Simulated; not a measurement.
The input, for the program:

```yaml
crystal:
  periodic: [false, false, false]
  atoms:
    - {symbol: Ge, position_ang: [0.000000, 0.064628, 1.230152]}
    - {symbol: As, position_ang: [0.000000, -0.070415, -1.180173]}
    - {symbol: H, position_ang: [0.000000, -1.317769, 1.946080]}
    - {symbol: H, position_ang: [1.101747, 0.947133, -1.438211]}
    - {symbol: H, position_ang: [-1.101747, 0.947133, -1.438211]}
basis:
  gaussian: {orbitals: cc-pVDZ}
correlation: {active_space: {window: {electrons: 2, orbitals: 5}}}
scf: {lower_state_search: off}
output: {forces: true}
```

```sh
$ dft run in.yaml --threads 1 --pin off --events-out ev --progress --plain --max-ram 2393MiB
```

Log:

```
these checks for a lower state are left out or cut short: stability, starts, cluster_reference, orbital_swaps, neighbouring_geometries, increment
786 factors; integrals over basis functions are off by at most 1.2e-3 eV
mean field evaluation 1: about -117312.9241 eV, gradient 1.1e1 eV
mean field evaluation 2: about -117312.9265 eV, gradient 1.1e1 eV
mean field evaluation 4: about -117313.6213 eV, gradient 1.2e0 eV
mean field evaluation 8: about -117313.6346 eV, gradient 8.8e-3 eV
mean field -117313.63460954 eV, -4311.1965538632 hartree, gradient 1.9e-6 eV, S^2 0.000000; 0 other end points of the search recorded, 0 dependent functions left out
reference -117313.63460954 eV, -4311.1965538632 hartree; 34, 34 occupied and 35, 35 virtual orbitals, 786 factors
state -117314.44887986 eV, -4311.2264777453 hartree
the calculation of the forces begins
Total energy: -117314.44887986 eV, -4311.2264777453 hartree
Atom 0 at     0.000000     0.064628     1.230152 Å, force     0.000000     1.887492     1.809353 eV/Å
Atom 1 at     0.000000    -0.070415    -1.180173 Å, force    -0.000000    -0.914212    -1.950799 eV/Å
Atom 2 at     0.000000    -1.317769     1.946080 Å, force    -0.000000    -0.829164    -0.709176 eV/Å
Atom 3 at     1.101747     0.947133    -1.438211 Å, force    -0.068918    -0.072058     0.425311 eV/Å
Atom 4 at    -1.101747     0.947133    -1.438211 Å, force     0.068918    -0.072058     0.425311 eV/Å
Dipole moment:    -0.000000     0.020517     0.117306 e Å
Checks for a lower state left out: stability, starts, cluster_reference, orbital_swaps, neighbouring_geometries, increment
```

Natural occupations: 1.9077 0.0686 0.0138 0.0066 0.0033.

Forces (eV/Å):
```
Ge   0.000  1.887  1.809
As   0.000 -0.914 -1.951
H    0.000 -0.829 -0.709
H   -0.069 -0.072  0.425
H    0.069 -0.072  0.425
```

Ran on 1 thread of Arm Neoverse V1, shared host: 8 s wall, 0.24 GiB peak host memory.
